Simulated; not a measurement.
in.yaml

```yaml
crystal:
  periodic: [false, false, false]
  atoms:
    - {symbol: Zr, position_ang: [0.000000, 0.006201, 0.577016]}
    - {symbol: Si, position_ang: [0.000000, -0.077939, -1.729422]}
    - {symbol: H, position_ang: [0.000000, 1.304881, -0.868734]}
    - {symbol: H, position_ang: [0.000000, 0.305623, -3.165241]}
basis:
  gaussian: {orbitals: def2-SVP}
total_charge: 1
magnetization: {spin_polarized: false, initial_magnetization: 3}
correlation: {method: sc_nevpt2, electrons: outside_noble_gas, active_space: {window: {electrons: 5, orbitals: 5}, states: [{multiplicity: 4, weights: [1, 1]}], root: 5}}
scf: {lower_state_search: off}
```

```sh
$ dft run in.yaml --threads 1 --pin off --events-out ev --progress --plain --max-ram 2393MiB
```

(1) How does this run end?

Results:

(1) Refused. The input was made wrong on purpose (root beyond the states), so the run isn't a sound calculation of what was asked.
```
Error: the active space averages no state 5, counted from zero
```

The run behind this (4 atoms in its input) lasted 0.03 s of wall time on one thread of Arm Neoverse V1. The host was shared, and the program was a development build.
